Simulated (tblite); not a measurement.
C3H8, triplet, at the geometry of the source list (a higher spin typed on purpose: for a closed-shell molecule this is an excited state); GFN1-xTB in tblite.

Here is a job for tblite.
```
$ tblite run mol.xyz --method gfn1 --charge 0 --spin 2 --spin-polarized --json tblite.json --no-restart

# file mol.xyz
11

C      1.12840000     0.51630000    -0.31860000
C      0.13190000    -0.60600000    -0.05960000
C     -1.22700000    -0.06370000     0.36310000
H      2.09270000     0.11340000    -0.61920000
H      0.76850000     1.17070000    -1.10960000
H      1.27120000     1.11390000     0.57910000
H      0.52000000    -1.26200000     0.72310000
H      0.01720000    -1.20520000    -0.96590000
H     -1.92660000    -0.87630000     0.54410000
H     -1.13690000     0.52100000     1.27610000
H     -1.63960000     0.57770000    -0.41260000
```

The log (banner, timings and long lists left out):

```
xTB calculator
 | screened Coulomb repulsion
 | Coulomb electrostatics
 |  * isotropic Klopman-Ohno-Mataga-Nishimoto electrostatics
 |  * onsite third-order electrostatics
 | DFT-D3(BJ) dispersion correction
 | Interactions (1)
 | [1] spin polarization

halogen bonding energy    0.0000000000000E+00 Eh
repulsion energy          1.5980135889020E-01 Eh
dispersion energy        -2.5544147921905E-03 Eh
interaction energy        0.0000000000000E+00 Eh
number of electrons       2.0000000000000E+01 e
integral cutoff           1.9731147476801E+01 bohr

------------------------------------------------------------
  cycle        total energy    energy error   density error
------------------------------------------------------------
      1     -10.30193401548  -1.0459181E+01   3.6340938E-01
      2     -10.23017991540   7.1754100E-02   2.4765202E-01
      3     -10.20538162536   2.4798290E-02   1.7857655E-01
      4     -10.28667655060  -8.1294925E-02   9.3104173E-02
      5     -10.27986180655   6.8147441E-03   8.6967815E-02
      6     -10.29071611583  -1.0854309E-02   7.8368658E-02
      7     -10.31239817264  -2.1682057E-02   5.6222571E-02
      8     -10.32253197986  -1.0133807E-02   3.4532831E-02
      9     -10.32090660578   1.6253741E-03   3.8521954E-02
     10     -10.32723867834  -6.3320726E-03   1.8337839E-02
     11     -10.32850778176  -1.2691034E-03   1.2717822E-02
     12     -10.32850997900  -2.1972367E-06   1.2371876E-02
     13     -10.32890999052  -4.0001152E-04   6.8784570E-03
     14     -10.32907912433  -1.6913381E-04   2.1359510E-03
     15     -10.32909087278  -1.1748444E-05   7.3605438E-04
     16     -10.32909295115  -2.0783723E-06   3.7580024E-04
     17     -10.32909323528  -2.8413164E-07   2.8249977E-04
     18     -10.32909311422   1.2105959E-07   3.5810912E-04
     19     -10.32909136428   1.7499366E-06   7.0369669E-04
     20     -10.32909179512  -4.3083251E-07   5.2101314E-04
     21     -10.32909247658  -6.8146696E-07   3.9243021E-04
     22     -10.32909266467  -1.8808514E-07   3.6875472E-04
     23     -10.32909311665  -4.5198424E-07   1.9670859E-04
     24     -10.32909316856  -5.1908730E-08   1.9586661E-04
     25     -10.32909336560  -1.9703893E-07   6.3110954E-05
     26     -10.32909338468  -1.9083608E-08   2.4877249E-05
     27     -10.32909338623  -1.5463595E-09   1.6375047E-05
------------------------------------------------------------

electronic energy        -1.0486340330328E+01 Eh
total energy             -1.0329093386230E+01 Eh

Post processing:
 | Mayer-Wiberg bond orders

[Info] JSON dump of results written to 'tblite.json'
```
